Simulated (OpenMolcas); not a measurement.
# C5H12S (tert-butyl methyl sulfide) at BLYP/6-311++G(d,p) (RICD fitting)

What is the vertical singlet–triplet gap of C5H12S (tert-butyl methyl sulfide) at BLYP/6-311++G** (RICD fitting)? 

The results are computed with OpenMolcas 26.06.

## 1. The structure to begin with

C5H12S: 18 atoms, total charge 0, spin state singlet. As SMILES, `CSC(C)(C)C`. Geometry: relaxed at GFN2-xTB. This is one conformer, not always the lowest.

Some bond lengths: C1–S2 1.814 Å, S2–C3 1.859 Å, C3–C4 1.523 Å, C3–C5 1.525 Å, C3–C6 1.522 Å, C1–H7 1.086 Å, C1–H8 1.086 Å, C1–H9 1.085 Å, C4–H10 1.088 Å, C4–H11 1.088 Å, C4–H12 1.089 Å, C5–H13 1.087 Å, C5–H14 1.088 Å, C5–H15 1.087 Å, C6–H16 1.088 Å, C6–H17 1.089 Å. Some angles: C1–S2–C3 103.7°, S2–C3–C4 109.9°, S2–C3–C5 104.4°, S2–C3–C6 109.9°, C4–C3–C5 110.4°, C4–C3–C6 111.5°, C5–C3–C6 110.4°, S2–C1–H7 110.4°, S2–C1–H8 110.4°, S2–C1–H9 105.5°.

## 2. The energy at BLYP/6-311++G(d,p) (RICD fitting)

Contents of input.xyz:

```xyz
18

C     -1.440350    -1.568720    -1.192570
S     -1.300940     0.230350    -1.002240
C      0.151920     0.442580     0.138720
C      1.404640    -0.139350    -0.501690
C      0.289850     1.953220     0.300220
C     -0.143050    -0.210860     1.481510
H     -0.543520    -1.970560    -1.654090
H     -1.629710    -2.037270    -0.231700
H     -2.290370    -1.726650    -1.848870
H      1.340750    -1.222350    -0.581620
H      1.551430     0.277110    -1.495780
H      2.274000     0.102320     0.107670
H      0.461390     2.423050    -0.665300
H      1.125910     2.185300     0.957070
H     -0.618370     2.372570     0.726720
H     -1.083380     0.158770     1.884840
H      0.652780     0.023790     2.186720
H     -0.202990    -1.293280     1.390400
```

Contents of job.inp:

```
* C5H12S Kohn-Sham DFT

&gateway
  baslib=$CurrDir
  coord=input.xyz
  basis=6-311ppGss
  group=NoSym
  ricd

&seward

&scf
  ksdft=BLYP
  prorbitals=0
```

The basis set 6-311++G** is read from a file made from the Basis Set Exchange's data (not shown).

Command:

```console
$ export MOLCAS_MEM=1860
$ pymolcas job.inp > job.log
```

The program printed:

```text
--- Start Module: gateway ---
[...]
--- Stop Module: gateway /rc=_RC_ALL_IS_WELL_ ---
--- Start Module: seward ---
[...]
      Basis functions          224
--- Stop Module: seward /rc=_RC_ALL_IS_WELL_ ---
[...]
--- Start Module: scf ---
[...]
       Convergence after  14 Iterations
[...]
::    Total KS-DFT energy                            -595.8790932112
[...]
      Total spin, S                                     0.0000000000
[...]
      Total electronic charge=   58.000000
      Total            charge=   -0.000000
[...]
      Dipole Moment (debye):
      Origin of the operator (angstrom)=   -0.3593    0.1189   -0.2743
                   X=  1.0394E+00               Y= -1.0004E+00               Z=  7.6245E-01           Total=  1.6317E+00
      Quadrupole Moment (debye*angstrom):
[...]
--- Stop Module: scf /rc=_RC_ALL_IS_WELL_ ---
[...]
```

Run time: 48 s. Hardware: 1 thread of Arm Neoverse V1, shared host; peak memory 0.36 GiB.

## 3. The triplet

input.xyz is that of step 2.

Contents of job.inp:

```
>>> EXPORT MOLCAS_PRINT=2

&GATEWAY
 BasLib=$CurrDir
 Coord=input.xyz
 Basis=6-311ppGss
 Group=NoSym
 RICD

&SEWARD

&SCF
 UHF
 Spin=3
 KSDFT=BLYP
 PrOrbitals=0
```

The basis set 6-311++G** is read from a file made from the Basis Set Exchange's data (not shown).

Command:

```console
$ export MOLCAS_MEM=1860
$ pymolcas job.inp > job.log
```

The program printed:

```text
--- Start Module: gateway ---
[...]
--- Stop Module: gateway /rc=_RC_ALL_IS_WELL_ ---
--- Start Module: seward ---
[...]
      Basis functions          224
--- Stop Module: seward /rc=_RC_ALL_IS_WELL_ ---
[...]
--- Start Module: scf ---
[...]
       Convergence after  25 Iterations
[...]
::    Total KS-DFT energy                            -595.7040951314
[...]
      Total spin, S                                     1.0007785904
[...]
      Total electronic charge=   58.000000
      Total            charge=   -0.000000
[...]
      Dipole Moment (debye):
      Origin of the operator (angstrom)=   -0.3593    0.1189   -0.2743
                   X=  1.4352E+00               Y=  2.7069E+00               Z=  1.2406E+00           Total=  3.3055E+00
      Quadrupole Moment (debye*angstrom):
[...]
--- Stop Module: scf /rc=_RC_ALL_IS_WELL_ ---
[...]
```

Run time: 2.2 min. Hardware: 1 thread of Arm Neoverse V1, shared host; peak memory 0.37 GiB.

## 4. What came out

Level: BLYP/6-311++G** (RICD fitting).

```
                                        quantity          value
                           singlet: total energy  -595.87909 Eh
                          singlet: dipole moment         1.63 D
                            singlet: HOMO energy       -4.86 eV
                            singlet: LUMO energy       -0.62 eV
                          singlet: HOMO–LUMO gap        4.24 eV
                           triplet: total energy  -595.70410 Eh
                          triplet: dipole moment         3.31 D
     triplet: HOMO energy (highest over α and β)       -1.29 eV
                                   triplet: ⟨S²⟩          2.002
vertical energy of the triplet above the singlet       4.762 eV
```

At this shape the triplet lies 4.76 eV (110 kcal/mol) above the singlet. Mulliken charges (singlet) run from -0.60 on C4 to +0.58 on C3; in a basis this large or diffuse they mean little. Mulliken charges (triplet) run from -0.41 on C6 to +0.40 on C1; in a basis this large or diffuse they mean little.
